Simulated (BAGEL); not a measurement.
# C4H4O (SMILES O=CC1=CC1): HF/STO-3G (density fitting with qzvpp-jkfit)

Aim: the vertical singlet–triplet gap of C4H4O at HF/STO-3G (density fitting with qzvpp-jkfit), from 2 runs. 

Program for the calculation: BAGEL 1.2.2.

3 further runs of the same task are left out: 3 set aside as unsound or not needed. Runs told in other sessions of the task aren't counted.

## Step 1: The system as given

The species is C4H4O (9 atoms), meant as a singlet with charge 0. SMILES: `O=CC1=CC1`. Geometry: relaxed at GFN2-xTB. This is one conformer, not always the lowest.

Bond lengths: O1–C2 1.205 Å, C2–C3 1.437 Å, C3–C4 1.312 Å, C3–C5 1.506 Å, C4–C5 1.495 Å, C2–H6 1.110 Å, C4–H7 1.063 Å, C5–H8 1.083 Å, C5–H9 1.083 Å. Some angles: O1–C2–C3 125.7°, C2–C3–C4 149.5°, C2–C3–C5 146.9°, C4–C3–C5 63.6°, C3–C4–C5 64.5°, C3–C5–C4 51.8°, O1–C2–H6 121.5°, C3–C2–H6 112.8°, C3–C4–H7 150.6°, C5–C4–H7 144.9°.

## Step 2: A single-point energy at HF/STO-3G (density fitting with qzvpp-jkfit)

calc.json

```json
{ "bagel": [

{
  "title": "molecule",
  "basis": "sto-3g",
  "df_basis": "qzvpp-jkfit",
  "angstrom": "true",
  "geometry": [
    { "atom": "O", "xyz": [       0.110130,       2.099980,       1.320380 ] },
    { "atom": "C", "xyz": [       0.256260,       1.598900,       0.234010 ] },
    { "atom": "C", "xyz": [       0.058610,       0.211690,      -0.082700 ] },
    { "atom": "C", "xyz": [       0.074130,      -0.759440,      -0.964250 ] },
    { "atom": "C", "xyz": [      -0.322130,      -1.155650,       0.421860 ] },
    { "atom": "H", "xyz": [       0.570280,       2.200380,      -0.644180 ] },
    { "atom": "H", "xyz": [       0.237220,      -1.107520,      -1.955060 ] },
    { "atom": "H", "xyz": [       0.376420,      -1.712440,       1.034430 ] },
    { "atom": "H", "xyz": [      -1.360930,      -1.375890,       0.635510 ] }
  ]
},

{ "title": "hf" },

{ "title": "print", "file": "orbitals.molden", "orbitals": "true" }

]}
```

The run is started by

```sh
$ BAGEL_NUM_THREADS=1 BAGEL calc.json > calc.out
```

Output:

```text
* using 1 threads per process

  ===============================================================
  ===============================================================

  *** Geometry ***

  { "atom" : "O", "xyz" : [      0.208116,      3.968387,      2.495157 ] },
  { "atom" : "C", "xyz" : [      0.484261,      3.021483,      0.442215 ] },
  { "atom" : "C", "xyz" : [      0.110757,      0.400036,     -0.156280 ] },
  { "atom" : "C", "xyz" : [      0.140085,     -1.435134,     -1.822168 ] },
  { "atom" : "C", "xyz" : [     -0.608737,     -2.183862,      0.797200 ] },
  { "atom" : "H", "xyz" : [      1.077673,      4.158116,     -1.217324 ] },
  { "atom" : "H", "xyz" : [      0.448281,     -2.092909,     -3.694528 ] },
  { "atom" : "H", "xyz" : [      0.711331,     -3.236043,      1.954789 ] },
  { "atom" : "H", "xyz" : [     -2.571785,     -2.600055,      1.200940 ] },

  Number of auxiliary basis functions:      449

  Since a DF basis is specified, we compute 2- and 3-index integrals:
    o Being stored without compression. Storage requirement is 0.003 GB

  Number of basis functions:       29
  Number of electrons      :       36

    * METHOD: MOLECULE                             0.15

  *** RHF ***

  === Nuclear Repulsion ===
   145.8935217867

      * DIIS with orbital gradients will be used.

  === RHF iteration (sto-3g) ===
      0       -225.46888589          0.02343634           0.02
      1       -225.56805896          0.01671567           0.01
      2       -225.62440702          0.00205959           0.02
      3       -225.62686312          0.00083367           0.02
      4       -225.62715221          0.00039316           0.02
      5       -225.62724232          0.00011420           0.02
      6       -225.62725041          0.00003448           0.02
      7       -225.62725108          0.00001399           0.02
      8       -225.62725120          0.00000671           0.02
      9       -225.62725123          0.00000264           0.02
     10       -225.62725123          0.00000097           0.02
     11       -225.62725123          0.00000044           0.02
     12       -225.62725123          0.00000017           0.02
     13       -225.62725123          0.00000006           0.02
     14       -225.62725123          0.00000003           0.02
     15       -225.62725123          0.00000001           0.02
     16       -225.62725123          0.00000001           0.02
    * SCF iteration converged.

    * Permanent dipole moment:
           (   -0.107038,     0.310570,     0.737303) a.u.

    * METHOD: HF                                   0.33

    * METHOD: PRINT                                0.00

  ===============================================================
```

Run time: 0.6 s. Hardware: 1 thread of Arm Neoverse V1, shared host; peak memory 0.084 GiB.

## Step 3: The triplet

input.json

```json
{ "bagel": [

{
  "title": "molecule",
  "basis": "sto-3g",
  "df_basis": "qzvpp-jkfit",
  "angstrom": true,
  "geometry": [
    { "atom": "O", "xyz": [       0.110130,       2.099980,       1.320380 ] },
    { "atom": "C", "xyz": [       0.256260,       1.598900,       0.234010 ] },
    { "atom": "C", "xyz": [       0.058610,       0.211690,      -0.082700 ] },
    { "atom": "C", "xyz": [       0.074130,      -0.759440,      -0.964250 ] },
    { "atom": "C", "xyz": [      -0.322130,      -1.155650,       0.421860 ] },
    { "atom": "H", "xyz": [       0.570280,       2.200380,      -0.644180 ] },
    { "atom": "H", "xyz": [       0.237220,      -1.107520,      -1.955060 ] },
    { "atom": "H", "xyz": [       0.376420,      -1.712440,       1.034430 ] },
    { "atom": "H", "xyz": [      -1.360930,      -1.375890,       0.635510 ] }
  ]
},

{
  "title": "uhf",
  "nopen": 2
},

{
  "title": "print",
  "file": "orbitals.molden",
  "orbitals": true
}

]}
```

The run is started by

```sh
$ BAGEL_NUM_THREADS=1 BAGEL input.json > input.out
```

Output:

```text
* using 1 threads per process

  ===============================================================
  ===============================================================

  *** Geometry ***

  { "atom" : "O", "xyz" : [      0.208116,      3.968387,      2.495157 ] },
  { "atom" : "C", "xyz" : [      0.484261,      3.021483,      0.442215 ] },
  { "atom" : "C", "xyz" : [      0.110757,      0.400036,     -0.156280 ] },
  { "atom" : "C", "xyz" : [      0.140085,     -1.435134,     -1.822168 ] },
  { "atom" : "C", "xyz" : [     -0.608737,     -2.183862,      0.797200 ] },
  { "atom" : "H", "xyz" : [      1.077673,      4.158116,     -1.217324 ] },
  { "atom" : "H", "xyz" : [      0.448281,     -2.092909,     -3.694528 ] },
  { "atom" : "H", "xyz" : [      0.711331,     -3.236043,      1.954789 ] },
  { "atom" : "H", "xyz" : [     -2.571785,     -2.600055,      1.200940 ] },

  Number of auxiliary basis functions:      449

  Since a DF basis is specified, we compute 2- and 3-index integrals:
    o Being stored without compression. Storage requirement is 0.003 GB

  Number of basis functions:       29
  Number of electrons      :       36

    * METHOD: MOLECULE                             0.15

  *** Open-shell HF ***

  === Nuclear Repulsion ===
   145.8935217867

      * DIIS with orbital gradients will be used.

  === UHF iteration (sto-3g) ===
      0       -225.31091527          0.04028082           0.03
      1       -225.43496022          0.03066732           0.03
      2       -225.49497264          0.01704299           0.03
      3       -225.52253837          0.00337136           0.03
      4       -225.53449286          0.00194903           0.03
      5       -225.54090298          0.00100966           0.03
      6       -225.54332934          0.00031143           0.03
      7       -225.54350118          0.00010545           0.03
      8       -225.54351840          0.00004701           0.03
      9       -225.54352228          0.00001734           0.03
     10       -225.54352291          0.00000637           0.03
     11       -225.54352298          0.00000447           0.03
     12       -225.54352300          0.00000396           0.03
     13       -225.54352302          0.00000288           0.03
     14       -225.54352303          0.00000122           0.03
     15       -225.54352303          0.00000053           0.03
     16       -225.54352304          0.00000037           0.03
     17       -225.54352304          0.00000023           0.03
     18       -225.54352304          0.00000008           0.03
     19       -225.54352304          0.00000004           0.03
     20       -225.54352304          0.00000003           0.03
     21       -225.54352304          0.00000002           0.03
     22       -225.54352304          0.00000002           0.03
     23       -225.54352304          0.00000001           0.03
     24       -225.54352304          0.00000001           0.03
     25       -225.54352304          0.00000001           0.03
    * SCF iteration converged.

    * S^2 (UHF) is 2.2496

    * Permanent dipole moment:
           (   -0.019861,     0.561050,     0.569919) a.u.

    * METHOD: UHF                                  0.86

    * METHOD: PRINT                                0.00

  ===============================================================
```

Run time: 1.1 s. Hardware: 1 thread of Arm Neoverse V1, shared host; peak memory 0.084 GiB.

## Step 4: Outcome

Level: HF/STO-3G (density fitting with qzvpp-jkfit).

| quantity | value |
| --- | --- |
| singlet: total energy | -225.62725 Eh |
| singlet: dipole moment | 2.05 D |
| singlet: HOMO energy | -8.20 eV |
| singlet: LUMO energy | 5.60 eV |
| singlet: HOMO–LUMO gap | 13.80 eV |
| triplet: total energy | -225.54352 Eh |
| triplet: dipole moment | 2.03 D |
| triplet: ⟨S²⟩ | 2.250 |
| vertical energy of the triplet above the singlet | 2.278 eV |

In words: At this shape the triplet lies 2.28 eV (220 kJ/mol) above the singlet. In a minimal basis such a difference can be off by several eV, whatever the method. ⟨S²⟩ (triplet) is 2.25 where a pure triplet has 2.00: the reference is spin-contaminated.
